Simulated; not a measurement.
Job for the program: R-CCSD(T)/aug-cc-pVDZ on CH4O (SMILES CO) with ghost functions, monomers drawn apart or pushed together.

Input:
```yaml
crystal:
  periodic: [false, false, false]
  atoms:
    - {symbol: C, position_ang: [0.73665814, 0.27660955, 0.26199625]}
    - {symbol: O, position_ang: [0.50165710, -0.91355932, 0.98111675]}
    - {symbol: H, position_ang: [-0.19378940, 0.76657654, -0.05503265]}
    - {symbol: H, position_ang: [1.30308861, 0.02065086, -0.63455461]}
    - {symbol: H, position_ang: [1.32656423, 1.00478854, 0.83584063]}
    - {symbol: H, position_ang: [0.00761938, -0.68724467, 1.79612594]}
basis:
  gaussian:
    orbitals: aug-cc-pVDZ
    ghost_atoms:
      - {symbol: C, position_ang: [0.23939404, 0.15849048, 5.76935110]}
      - {symbol: N, position_ang: [-0.97304140, -0.11963381, 4.99110861]}
      - {symbol: H, position_ang: [0.74576935, 1.02405882, 5.34181618]}
      - {symbol: H, position_ang: [0.91772930, -0.69013074, 5.68404329]}
      - {symbol: H, position_ang: [0.05805975, 0.35485273, 6.83191020]}
      - {symbol: H, position_ang: [-1.61445664, 0.66381624, 5.02342926]}
      - {symbol: H, position_ang: [-1.46601381, -0.92301147, 5.36308070]}
magnetization: {spin_polarized: false}
correlation: {method: ccsd_t, electrons: outside_noble_gas}
scf: {lower_state_search: off}
```

It printed:

```
WARN dft: RAYON_NUM_THREADS=1 ignored (pool sized by the plan → 1); use --threads N
Functional definition: HF
these checks for a lower state are left out or cut short: stability, starts, cluster_reference, orbital_swaps, neighbouring_geometries, increment
integrals: 0.55 GiB planned
1465 factors; integrals over basis functions are off by at most 9.6e-4 eV
mean field: 0.39 GiB planned
mean field evaluation 1: about -3129.0444 eV, gradient 3.0e1 eV
mean field evaluation 2: about -3129.0446 eV, gradient 3.0e1 eV
mean field evaluation 4: about -3130.9352 eV, gradient 2.7e0 eV
mean field evaluation 8: about -3130.9570 eV, gradient 1.2e-4 eV
mean field -3130.95701747 eV, -115.0605481532 hartree, gradient 1.3e-6 eV, S^2 0.000000; 0 other end points of the search recorded, 0 dependent functions left out
2 core orbitals not correlated
reference -3130.95701747 eV, -115.0605481532 hartree; 7, 7 occupied and 164, 164 virtual orbitals, 1465 factors
second order -9.82120959 eV of doubles, -0.00000000 eV of singles
coupled cluster: 1.68 GiB planned
cycle   1  -10.15034826 eV  change   -3.3e-1 eV  update   6.8e-2
cycle   2  -10.39514670 eV  change   -2.4e-1 eV  update   1.9e-2
cycle   3  -10.45682827 eV  change   -6.2e-2 eV  update   9.2e-3
cycle   4  -10.45478956 eV  change    2.0e-3 eV  update   1.9e-3
cycle   5  -10.45469925 eV  change    9.0e-5 eV  update   7.2e-4
cycle   6  -10.45496102 eV  change   -2.6e-4 eV  update   2.3e-4
cycle   7  -10.45489463 eV  change    6.6e-5 eV  update   8.2e-5
cycle   8  -10.45486674 eV  change    2.8e-5 eV  update   2.9e-5
cycle   9  -10.45486855 eV  change   -1.8e-6 eV  update   1.1e-5
perturbative correction -0.28612658 eV, -0.0105149580 hartree
Total energy: -3141.69801261 eV, -115.4552724440 hartree
Checks for a lower state left out: stability, starts, cluster_reference, orbital_swaps, neighbouring_geometries, increment
```

Self-consistency was reached.

Cost: very roughly 40 core-seconds.
